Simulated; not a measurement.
The input, for the program:

```yaml
crystal:
  periodic: [false, false, false]
  atoms:
    - {symbol: B, position_ang: [0.000000, 0.000000, 0.207806]}
    - {symbol: Be, position_ang: [0.000000, 0.000000, -1.605007]}
    - {symbol: H, position_ang: [0.000000, 0.000000, 1.397201]}
basis:
  gaussian: {orbitals: def2-SVPD}
total_charge: 1
magnetization: {spin_polarized: false, initial_magnetization: 1}
correlation: {method: ccsdt_q, electrons: outside_noble_gas}
scf: {lower_state_search: off}
```

```sh
$ dft run in.yaml --threads 1 --pin off --events-out ev --progress --plain --max-ram 2393MiB
```

The program prints:

```
these checks for a lower state are left out or cut short: stability, starts, cluster_reference, orbital_swaps, neighbouring_geometries, increment
726 factors; integrals over basis functions are off by at most 2.0e-7 eV
mean field evaluation 1: about -1072.4201 eV, gradient 1.2e1 eV
mean field evaluation 2: about -1072.4209 eV, gradient 1.2e1 eV
mean field evaluation 4: about -1073.4123 eV, gradient 1.4e0 eV
mean field evaluation 8: about -1073.4507 eV, gradient 1.1e-1 eV
mean field -1073.45095115 eV, -39.4485948435 hartree, gradient 1.2e-6 eV, S^2 0.750000; 0 other end points of the search recorded, 0 dependent functions left out
2 core orbitals not correlated: weight in the atoms' cores, before any rotation towards them, 1.000 or more for the frozen orbitals, at most 0.000 for the correlated occupied ones
reference -1073.45095115 eV, -39.4485948435 hartree; 3, 2 occupied and 35, 36 virtual orbitals, 726 factors
second order -1.90286378 eV of doubles, -0.02793937 eV of singles
cycle   1  -2.33453848 eV  change   -4.0e-1 eV  update   5.7e-2
cycle   2  -2.56445503 eV  change   -2.3e-1 eV  update   2.7e-2
cycle   3  -2.58278198 eV  change   -1.8e-2 eV  update   1.0e-2
cycle   4  -2.58891163 eV  change   -6.1e-3 eV  update   5.4e-3
cycle   5  -2.58970601 eV  change   -7.9e-4 eV  update   2.6e-3
cycle   6  -2.58881683 eV  change    8.9e-4 eV  update   1.3e-3
cycle   7  -2.58875470 eV  change    6.2e-5 eV  update   5.6e-4
cycle   8  -2.58905862 eV  change   -3.0e-4 eV  update   2.8e-4
cycle   9  -2.58895772 eV  change    1.0e-4 eV  update   1.4e-4
cycle  10  -2.58886397 eV  change    9.4e-5 eV  update   8.2e-5
cycle  11  -2.58888220 eV  change   -1.8e-5 eV  update   4.2e-5
cycle  12  -2.58891170 eV  change   -3.0e-5 eV  update   2.4e-5
cycle  13  -2.58893080 eV  change   -1.9e-5 eV  update   1.1e-5
cycle  14  -2.58892830 eV  change    2.5e-6 eV  update   4.9e-6
cycle  15  -2.58892453 eV  change    3.8e-6 eV  update   2.2e-6
cycle  16  -2.58892349 eV  change    1.0e-6 eV  update   1.1e-6
cycle  17  -2.58892322 eV  change    2.7e-7 eV  update   5.2e-7
perturbative correction -0.00185201 eV, -0.0000680601 hartree
Total energy: -1076.04172638 eV, -39.5438040770 hartree
Checks for a lower state left out: stability, starts, cluster_reference, orbital_swaps, neighbouring_geometries, increment
```

Ran on 1 thread of AMD EPYC 9B45, shared host: 4.5 s wall, 0.2 GiB peak host memory.
